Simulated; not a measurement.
# BN (SMILES B#N) at 6 levels

Wanted: a comparison of 6 runs (U-r2SCAN0/6-31G, U-wB97X/6-31G, UB3LYP/3-21G, UCCSDT(Q)/6-31G, UCCSDT/6-31G, UCCSDTQ/6-31G) of BN. 

Program for the calculation: unnamed code.

## (1) The molecule

BN: 2 atoms, total charge 0, spin state triplet. SMILES: `B#N`. The N2–B1 distance was set to 1.644 Å, away from the relaxed value.

Bond lengths: B1–N2 1.644 Å.

## (2) The energy at U-r2SCAN0/6-31G (run 1)

The input, in.yaml:

```yaml
crystal:
  periodic: [false, false, false]
  atoms:
    - {symbol: B, position_ang: [-0.000000, -0.000000, -0.352350]}
    - {symbol: N, position_ang: [0.000000, 0.000000, 1.291950]}
basis:
  gaussian:
    orbitals: 6-31G
magnetization:
  spin_polarized: true
  initial_magnetization: 2
accuracy: high
hamiltonian:
  xc: {name: r2SCAN0}
```

Launch:

```
dft run in.yaml --threads 1 --pin off --max-ram 3480MiB --events-out events.jsonl --progress --plain --runs-dir runs
```

What it wrote:

```text
Warning: RAYON_NUM_THREADS=1 ignored (pool sized by the plan → 1); use --threads N
Functional definition: r2SCAN0
  name "r2SCAN0"
  parameter a = 0.25
  parameter k0 = 0.174
  parameter k1 = 0.065
  parameter a1 = 4.9479
  exchange = (1 - a)*r2scan_x(k0 = k0, k1 = k1, a1 = a1) + a*exact_x
  correlation = r2scan_c
419 factors; integrals over basis functions are off by at most 3.2e-9 eV
mean field evaluation 1: about -2153.4321 eV, gradient 2.5e1 eV
mean field evaluation 2: about -2110.9388 eV, gradient 8.1e1 eV
mean field evaluation 4: about -2157.3422 eV, gradient 8.4e-1 eV
mean field evaluation 8: about -2157.3587 eV, gradient 1.6e-1 eV
mean field evaluation 16: about -2157.3635 eV, gradient 1.9e-3 eV
mean field evaluation 32: about -2157.4052 eV, gradient 5.9e-2 eV
mean field -2157.40535844 eV, -79.2831845806 hartree, gradient 5.4e-8 eV, S^2 2.219704; 4 other end points of the search recorded, 0 dependent functions left out
reference -2157.40535906 eV, -79.2831846034 hartree; 7, 5 occupied and 11, 13 virtual orbitals, 419 factors
Total energy: -2157.40535906 eV, -79.2831846034 hartree
```

Run time: 2.3 s. Hardware: 1 thread of Intel Xeon 6975P-C (Granite Rapids), shared host; peak memory 0.15 GiB.

## (3) A single-point energy at U-wB97X/6-31G (run 2)

The input, run.yaml:

```yaml
crystal:
  periodic: [false, false, false]
  atoms:
    - symbol: B
      position_ang: [-0.000000, -0.000000, -0.352350]
    - symbol: N
      position_ang: [0.000000, 0.000000, 1.291950]
basis:
  gaussian:
    orbitals: 6-31G
magnetization:
  spin_polarized: true
  initial_magnetization: 2
accuracy: high
hamiltonian:
  xc: {name: wB97X}
```

Launch:

```
dft run run.yaml --threads 1 --pin off --max-ram 3480MiB --events-out events.jsonl --progress --plain --runs-dir runs
```

What it wrote, shortened:

```text
Warning: RAYON_NUM_THREADS=1 ignored (pool sized by the plan → 1); use --threads N
Functional definition: wB97X
  name "wB97X"
[...]
      + exact_x_lr(omega)
[...]
      + integral(e_c_pw_opposite_spin*poly(b97_u_opposite, 1, cos1, cos2, cos3, cos4))
419 factors; integrals over basis functions are off by at most 3.2e-9 eV
142 factors; integrals over basis functions are off by at most 1.6e-9 eV
[...]
mean field -2158.17988828 eV, -79.3116480273 hartree, gradient 4.2e-8 eV, S^2 2.141147; 5 other end points of the search recorded, 0 dependent functions left out
reference -2158.17988718 eV, -79.3116479872 hartree; 7, 5 occupied and 11, 13 virtual orbitals, 419 factors
Total energy: -2158.17988718 eV, -79.3116479872 hartree
```

Run time: 6.3 s. Hardware: 1 thread of Intel Xeon 6975P-C (Granite Rapids), shared host; peak memory 0.22 GiB.

## (4) The energy at UB3LYP/3-21G (run 3)

The input, job.yaml:

```yaml
crystal:
  periodic: [false, false, false]
  atoms:
    - {symbol: B, position_ang: [-0.000000, -0.000000, -0.352350]}
    - {symbol: N, position_ang: [0.000000, 0.000000, 1.291950]}
basis:
  gaussian:
    orbitals: 3-21G.json
accuracy: high
hamiltonian:
  xc: {name: B3LYP}
magnetization:
  spin_polarized: true
  initial_magnetization: 2
total_charge: 0
```

The basis set 3-21G is read from a file made from the Basis Set Exchange's data (not shown).

Launch:

```
dft run job.yaml --threads 1 --pin off --max-ram 3480MiB --events-out events.jsonl --progress --plain --runs-dir runs
```

What it wrote:

```text
Warning: RAYON_NUM_THREADS=1 ignored (pool sized by the plan → 1); use --threads N
Functional definition: B3LYP
  name "B3LYP"
  parameter a0 = 0.2
  parameter ax = 0.72
  parameter ac = 0.81
  exchange = (1 - a0 - ax)*slater_x + ax*b88_x + a0*exact_x
  correlation = (1 - ac)*vwn_rpa_c + ac*lyp_c
389 factors; integrals over basis functions are off by at most 3.4e-9 eV
mean field evaluation 1: about -2144.7520 eV, gradient 2.3e1 eV
mean field evaluation 2: about -2100.8234 eV, gradient 8.2e1 eV
mean field evaluation 4: about -2147.7173 eV, gradient 9.2e-1 eV
mean field evaluation 8: about -2147.7274 eV, gradient 5.7e-2 eV
mean field evaluation 16: about -2147.7277 eV, gradient 2.3e-5 eV
mean field evaluation 32: about -2146.3978 eV, gradient 7.6e0 eV
mean field -2147.72774281 eV, -78.9275387661 hartree, gradient 2.9e-8 eV, S^2 2.024018; 3 other end points of the search recorded, 0 dependent functions left out
reference -2147.72776517 eV, -78.9275395877 hartree; 7, 5 occupied and 11, 13 virtual orbitals, 389 factors
Total energy: -2147.72776517 eV, -78.9275395877 hartree
```

Wall time 0.68 s (1 thread of Intel Xeon 6975P-C (Granite Rapids), shared host).

Runs 4 to 5 aren't shown in full; the table further down has their settings and results.

## (5) A single-point energy at UCCSDTQ/6-31G (run 6)

The input, input.yaml:

```yaml
crystal:
  periodic: [false, false, false]
  atoms:
    - {symbol: B, position_ang: [-0.000000, -0.000000, -0.352350]}
    - {symbol: N, position_ang: [0.000000, 0.000000, 1.291950]}
basis:
  gaussian:
    orbitals: 6-31G
magnetization:
  spin_polarized: true
  initial_magnetization: 2
correlation:
  method: ccsdtq
  frozen_orbitals: {B: 1, "N": 1}
accuracy: high
scf:
  omitted_lower_state_checks: [cluster_reference, increment]
```

Launch:

```
dft run input.yaml --threads 1 --pin off --max-ram 3480MiB --events-out events.jsonl --progress --plain --runs-dir runs
```

What it wrote:

```text
Warning: RAYON_NUM_THREADS=1 ignored (pool sized by the plan → 1); use --threads N
[... 17 lines left out ...]
2 core orbitals not correlated: weight in the atoms' cores, before any rotation towards them, 1.000 or more for the frozen orbitals, at most 0.000 for the correlated occupied ones
[... 85 lines left out ...]
Total energy: -2151.25733140 eV, -79.0572487544 hartree
Checks for a lower state left out: cluster_reference, increment
```

Wall time 30 s (1 thread of Intel Xeon 6975P-C (Granite Rapids), shared host); peak memory 0.28 GiB.

## (6) All runs side by side

```
run            level  frozen core orbitals  energy (Eh)   ⟨S²⟩  wall time
  1  U-r2SCAN0/6-31G                     –   -79.283185  2.220      2.3 s
  2    U-wB97X/6-31G                     –   -79.311648  2.141      6.3 s
  3     UB3LYP/3-21G                     –   -78.927540  2.024     0.68 s
  4  UCCSDT(Q)/6-31G                     2   -79.057212  2.377      1.9 s
  5     UCCSDT/6-31G                     2   -79.056870  2.377      1.4 s
  6    UCCSDTQ/6-31G                     2   -79.057249  2.377       30 s
```

## (7) What came out

| quantity | value |
| --- | --- |
| run 6: total energy | -79.05725 Eh |
| run 6: correlation energy (2 core orbitals frozen) | -119.4 mEh |
| run 6: ⟨S²⟩ of the reference determinant | 2.377 |
| run 6: T1 diagnostic | 0.135 |

In words: Totals of different functionals can't be ranked against each other. In runs 4, 5, 6 the T1 diagnostic is large, so a single reference may not serve. Spin contamination of the reference: run 4 ⟨S²⟩ = 2.38, run 5 ⟨S²⟩ = 2.38, run 6 ⟨S²⟩ = 2.38, run 1 ⟨S²⟩ = 2.22, run 2 ⟨S²⟩ = 2.14. All runs together took 42 s, the longest 30 s.
